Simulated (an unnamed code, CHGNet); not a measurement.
Equilibrium lattice constant a (Å) of 28 elemental solids other than molecular ones, computed with the machine-learned potential CHGNet 0.3.0 (trained on PBE and PBE+U data) and with PBE (unnamed code, PAW). The set holds measured phases with no doubt noted on the run or the magnetic state but for the caveats below. 19 more of the class have both values but aren't in it, for one of these reasons: built or high-temperature cells, doubts on the run or the magnetic state, unlike cells, values of zero, layered or molecular crystals, cells that aren't cubic. Solids without a value at one level (not run, failed, or a magnetic order lost), or held back for tests, aren't counted.

All rows, in order of the shift (worked out from unrounded values):

| solid | CHGNet 0.3.0 | PBE | shift (%) |
|---|---|---|---|
| bcc Nb | 3.330 | 3.310 | -0.61 |
| bcc Fe | 2.847 | 2.831 | -0.57 |
| fcc Rh | 3.847 | 3.830 | -0.45 |
| fcc Au | 4.172 | 4.158 | -0.33 |
| bcc Na | 4.210 | 4.197 | -0.31 |
| fcc Ag | 4.159 | 4.147 | -0.28 |
| fcc Pd | 3.953 | 3.943 | -0.26 |
| bcc Mo | 3.169 | 3.161 | -0.25 |
| bcc Ba | 5.032 | 5.021 | -0.20 |
| fcc Pt | 3.976 | 3.970 | -0.15 |
| bcc Ta | 3.324 | 3.319 | -0.15 |
| fcc Ir | 3.876 | 3.871 | -0.15 |
| fcc Pb | 5.047 | 5.040 | -0.14 |
| fcc Al | 4.044 | 4.040 | -0.10 |
| bcc W | 3.185 | 3.184 | -0.06 |
| fcc Sr | 6.032 | 6.030 | -0.03 |
| diamond | 3.573 | 3.572 | -0.03 |
| fcc Ca | 5.527 | 5.526 | -0.02 |
| grey tin (α-Sn) | 6.656 | 6.655 | -0.01 |
| bcc V | 2.996 | 2.997 | +0.02 |
| diamond-structure Ge | 5.758 | 5.761 | +0.04 |
| diamond-structure Si | 5.461 | 5.470 | +0.17 |
| fcc Cu | 3.617 | 3.629 | +0.34 |
| fcc Ni | 3.503 | 3.519 | +0.44 |
| bcc Li | 3.409 | 3.435 | +0.76 |
| bcc K | 5.237 | 5.284 | +0.90 |
| bcc Cs | 6.016 | 6.162 | +2.42 |
| bcc Rb | 5.486 | 5.670 | +3.35 |

The shift from CHGNet 0.3.0 to PBE has a median of -0.08 %, and eight in ten lie between -0.36 % and +0.80 %; PBE is the larger in 9 of 28.

The unnamed code's runs of these crystals have no spin polarisation, but for bcc Fe, fcc Ni.

Density-functional runs with spin start from parallel moments for bcc Fe, parallel moments for fcc Ni.

Spin–orbit coupling is left out, also for the solids with elements from indium on (bcc Ta, fcc Pt, bcc Ba, grey tin (α-Sn), bcc W, fcc Ir, bcc Cs, fcc Pb, fcc Au); its size isn't shown.

Caveats: the gap of the solid is closed in this run (PBE: diamond-structure Ge). The unnamed code's density-functional and Hartree–Fock values are scalar-relativistic unless marked +SOC, with PAW data made under PBE.
